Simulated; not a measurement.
Input file for the program: SC-NEVPT2 on CASSCF(4,4)/cc-pVDZ on CH2O (SMILES C=O), a point of a bond scan (R = 3.237 Å).

Input:
```yaml
crystal:
  periodic: [false, false, false]
  atoms:
    - {symbol: C, position_ang: [-0.51670530, 0.09829819, 0.00047900]}
    - {symbol: O, position_ang: [2.66317634, -0.50664356, -0.00246886]}
    - {symbol: H, position_ang: [-1.26944100, -0.71409007, 0.00072611]}
    - {symbol: H, position_ang: [-0.91855633, 1.13033542, 0.00130223]}
basis:
  gaussian:
    orbitals: cc-pVDZ
    pivot_positions_ang: [[-0.51670530, 0.09829819, 0.00047900], [2.66317634, -0.50664356, -0.00246886], [-1.26944100, -0.71409007, 0.00072611], [-0.91855633, 1.13033542, 0.00130223]]
magnetization: {spin_polarized: false}
correlation: {method: sc_nevpt2, electrons: outside_noble_gas, active_space: {window: {electrons: 4, orbitals: 4}}}
output: {orbitals: {seedname: ./end}}
```

Output:

```
WARN dft: RAYON_NUM_THREADS=2 ignored (pool sized by the plan → 2); use --threads N
Functional definition: HF
integrals: 0.00 GiB planned
395 factors; integrals over basis functions are off by at most 2.0e-4 eV
mean field: 0.05 GiB planned
mean field evaluation 1: about -3053.7254 eV, gradient 7.4e1 eV
mean field evaluation 2: about -3053.7253 eV, gradient 7.4e1 eV
mean field evaluation 4: about -3080.3705 eV, gradient 3.3e1 eV
mean field evaluation 8: about -3089.7893 eV, gradient 2.0e0 eV
mean field evaluation 16: about -3087.7730 eV, gradient 2.5e1 eV
mean field evaluation 32: about -3089.7989 eV, gradient 5.4e-1 eV
mean field evaluation 64: about -3073.2560 eV, gradient 5.1e-1 eV
mean field evaluation 96: about -3089.6434 eV, gradient 6.9e0 eV
mean field -3089.80547000 eV, -113.5482566772 hartree, gradient 2.8e-6 eV, S^2 0.000000; 10 other end points of the search recorded, 0 dependent functions left out; unrestricted orbitals would lower it
reference -3089.80547000 eV, -113.5482566772 hartree; 8, 8 occupied and 30, 30 virtual orbitals, 395 factors
configuration interaction: 0.05 GiB planned
configuration interaction: 0.00 GiB planned
state -3094.10833590 eV, -113.7063840824 hartree
state -3094.10833590 eV, -113.7063840824 hartree; corrected -3099.66529764 eV, -113.9105986597 hartree
Total energy: -3099.66529764 eV, -113.9105986597 hartree
```

The run converged.

Cost: roughly 1.3 core-seconds.
